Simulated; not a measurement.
Pulling on the C1–N2 bond in CH5N (SMILES CN) (multiplicity 1 held, fragments rigid). Energies count from the point at 1.462 Å.
Geometry at that point (charge 0, multiplicity 1):
```xyz
7

C     -0.700     0.067     0.071
N      0.737    -0.049    -0.175
H     -1.233    -0.631    -0.575
H     -1.030     1.072    -0.198
H     -1.014    -0.125     1.107
H      1.066    -0.978     0.056
H      1.254     0.600     0.406
```

Restricted levels (R-, RO-) in cc, def2 and unpolarised 6-31G sets keep to the state of the molecule at rest. U- levels take the lowest unrestricted solution at each point, which mixes spins at long bonds. Active spaces are followed from a long bond inwards. Levels need not reach the same state.

Correlated levels freeze the cores.

The values were computed with an electronic-structure code. Each number belongs to the level named beside it.

**Question.** What is the computed energy at R = 4.680 Å (R-HF/cc-pVDZ)?

**Answer.** 9.30 eV

**Question.** Estimate the energy at R = 4.680 Å that U-MP2/cc-pVDZ returns for this input.

**Answer.** 4.35 eV

**Question.** Predict the energy at R = 4.680 Å from FIC-MRCISD+Q on CASSCF(2,2)/cc-pVDZ.

**Answer.** 4.08 eV

Doubts at one or more of the structures used: a restricted determinant that unrestricted orbitals would lower (R-HF/cc-pVDZ); a spin-contaminated determinant (U-MP2/cc-pVDZ).
